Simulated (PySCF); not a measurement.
**Calibrating a computed gas-phase basicity (−ΔG)**

Level of theory: ωB97X-D3(BJ)/def2-TZVP single points in PySCF, grid level 2; every species was optimised with PBE0-D3(BJ)/def2-SVP. Zero-point and thermal terms (298.15 K, 1 bar) come from unscaled PBE0-D3(BJ)/def2-SVP harmonic frequencies, with soft modes damped to free rotors in the entropy.

| molecule | computed / kJ/mol | measured / kJ/mol |
| --- | --- | --- |
| methanesulfonic acid, `CS(=O)(=O)O` (CH4O3S) | 733 | 729 |
| `CCCC=O` (C4H8O) | 771 | 761 |
| 2-methyl-1-propanol, `CC(C)CO` (C4H10O) | 771 | 762 |
| cyclopropanecarboxylic acid, `O=C(O)C1CC1` (C4H6O2) | 804 | 790 |
| furan, `c1ccoc1` (C4H4O) | 804 | ? |
| 2-butanone, `CCC(C)=O` (C4H8O) | 810 | 796 |
| 2-methoxypropene, `C=C(C)OC` (C4H8O) | 887 | 866 |
| trimethylphosphine oxide, `CP(C)(C)=O` (C3H9OP) | 910 | 880 |

Q: Fit a straight line to the complete rows and predict the measured value of furan, `c1ccoc1` (C4H4O).

A: measured = 91.5 + 0.8694·computed (7 points, rms 2 kJ/mol, correlation 0.999). At 804 this gives 790 kJ/mol; the measured value is 771 kJ/mol, so the fit is off by 19. That is 12 times the rms, an unusual miss.

Measured values: NIST Chemistry WebBook, evaluated or the median of agreeing entries.

furan, trimethylphosphine oxide: the gap is larger than usual, and may come from another state, site, conformer or species, from the functional or basis, or from an outlying measurement.

(furan) Hardware: 1 thread of Arm Neoverse V1, shared with other jobs. Command: `OMP_NUM_THREADS=1 python redox_run.py task.json out`. Structures, frequencies and single points: 8.7 min.
